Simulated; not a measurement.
The input, for the program:

```yaml
crystal:
  periodic: [false, false, false]
  atoms:
    - {symbol: Al, position_ang: [0.000000, -0.091196, 1.975481]}
    - {symbol: C, position_ang: [0.000000, -0.310250, -0.571115]}
    - {symbol: H, position_ang: [0.000000, 0.401446, -1.404366]}
basis:
  gaussian: {orbitals: STO-3G}
correlation: {method: fic_mrcisd_q_relaxed, electrons: all, active_space: {window: {electrons: 8, orbitals: 7}, states: [{multiplicity: 1, weights: [1, 1, 1]}]}}
```

```sh
$ dft run in.yaml --threads 1 --pin off --events-out ev --progress --plain --max-ram 2393MiB
```

Roughly how long does this take on 1 thread of Arm Neoverse N1, shared host, and how much host memory?

9.5 s wall and 0.13 GiB.

```
230 factors; integrals over basis functions are off by at most 3.7e-8 eV
mean field evaluation 1: about -7527.4189 eV, gradient 1.4e1 eV
mean field evaluation 2: about -7527.4416 eV, gradient 1.4e1 eV
mean field evaluation 4: about -7528.7246 eV, gradient 7.5e-1 eV
mean field evaluation 8: about -7528.7272 eV, gradient 1.7e-5 eV
mean field evaluation 16: about -7527.4950 eV, gradient 1.3e0 eV
mean field evaluation 32: about -7528.1119 eV, gradient 2.3e0 eV
mean field -7528.72720715 eV, -276.6756217081 hartree, gradient 1.6e-6 eV, S^2 0.000000; 6 other end points of the search recorded, 0 dependent functions left out; unrestricted orbitals would lower it
reference -7528.72720715 eV, -276.6756217081 hartree; 10, 10 occupied and 5, 5 virtual orbitals, 230 factors
state -7530.45399039 eV, -276.7390798218 hartree
state -7530.19122931 eV, -276.7294235301 hartree
state -7529.40379905 eV, -276.7004860020 hartree
contracted CI cycle   1: correlation 0.00000000 eV, 0.0000000000 hartree, residual 8.03e0 eV
contracted CI cycle   2: correlation -0.96562830 eV, -0.0354861854 hartree, residual 3.09e0 eV
contracted CI cycle   3: correlation -1.09077090 eV, -0.0400850912 hartree, residual 7.89e-1 eV
contracted CI cycle   4: correlation -1.10233690 eV, -0.0405101340 hartree, residual 3.13e-1 eV
...
state -7530.45399039 eV, -276.7390798218 hartree; corrected -7531.60567452 eV, -276.7814034328 hartree
...
state -7530.19122931 eV, -276.7294235301 hartree; corrected -7531.35048261 eV, -276.7720253034 hartree
...
contracted CI cycle  22: correlation -1.07783727 eV, -0.0396097891 hartree, residual 1.33e-2 eV
contracted CI cycle  23: correlation -1.07784169 eV, -0.0396099515 hartree, residual 8.29e-3 eV
contracted CI cycle  24: correlation -1.07784342 eV, -0.0396100152 hartree, residual 4.82e-3 eV
contracted CI cycle  25: correlation -1.07784436 eV, -0.0396100496 hartree, residual 5.19e-3 eV
contracted CI cycle  26: correlation -1.07784545 eV, -0.0396100896 hartree, residual 7.68e-3 eV
contracted CI cycle  27: correlation -1.07785049 eV, -0.0396102748 hartree, residual 2.05e-2 eV
contracted CI cycle  28: correlation -1.07783516 eV, -0.0396097114 hartree, residual 1.99e-2 eV
contracted CI cycle  29: correlation -1.07783996 eV, -0.0396098881 hartree, residual 6.62e-3 eV
contracted CI cycle  30: correlation -1.07784077 eV, -0.0396099178 hartree, residual 3.49e-3 eV
contracted CI cycle  31: correlation -1.07784106 eV, -0.0396099284 hartree, residual 1.92e-3 eV
state -7529.40379905 eV, -276.7004860020 hartree; corrected -7530.51822027 eV, -276.7414402264 hartree
Total energy: -7531.15812580 eV, -276.7649563209 hartree
```

Natural occupations, averaged over the states: 1.9963 1.9613 1.8959 1.0181 0.9225 0.1401 0.0660.

The total printed last is the weighted mean of the 3 states, 0.448 eV above the lowest of them, and is no single state's energy.
